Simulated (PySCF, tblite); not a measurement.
Isomers of C5H11P. Computed values, GFN2-xTB/tblite, gas phase, harmonic and unscaled. The method is semi-empirical: single wavenumbers can be off by several per cent or more. Modes of hydrogen on phosphorus can be 10 to 20 % off. One conformer each.

Electronic energies: PBE0/pcSseg-1 single points on the GFN2-xTB geometries (PySCF, gas phase).

```
             SMILES  electronic energy, lowest = 0 (kcal/mol)
C[C@@H]1[C@H](C)P1C                                      15.8
          C=C(C)PCC                                      23.1
           CP1CCCC1                                       0.0
```

Q: How do GFN2-xTB zero-point energies change the relative energies?

A: 
| SMILES | ZPE (kcal/mol) | of it from modes above 1550 cm⁻¹ | electronic (kcal/mol) | with ZPE, lowest = 0 (kcal/mol) | lowest mode (cm⁻¹) | rings |
| --- | --- | --- | --- | --- | --- | --- |
| CP1CCCC1 | 93.0 | 46.9 | 0.0 | 0.0 | 100 | 1 |
| C[C@@H]1[C@H](C)P1C | 91.5 | 47.3 | 15.8 | 14.3 | 88 | 1 |
| C=C(C)PCC | 89.9 | 48.8 | 23.1 | 19.9 | 51 | 0 |

The zero-point energies span 3.1 kcal/mol, from `C=C(C)PCC` to `CP1CCCC1`. The order is unchanged.

Q: And how do the electronic energies of GFN2-xTB itself compare?

A: `CP1CCCC1` 0.0; `C[C@@H]1[C@H](C)P1C` 19.8; `C=C(C)PCC` 27.3 kcal/mol, lowest = 0. Against the energies above, taken from the same isomer `CP1CCCC1`, the largest difference is 4.2 kcal/mol.

Wall times with 17 atoms in the input, where recorded: PBE0/pcSseg-1 NMR shielding in PySCF (3 runs), 35 to 77 s each. They ran on one thread of Arm Neoverse N1 (where recorded). Each time covers all that its run computed. Some hosts were shared with other jobs.
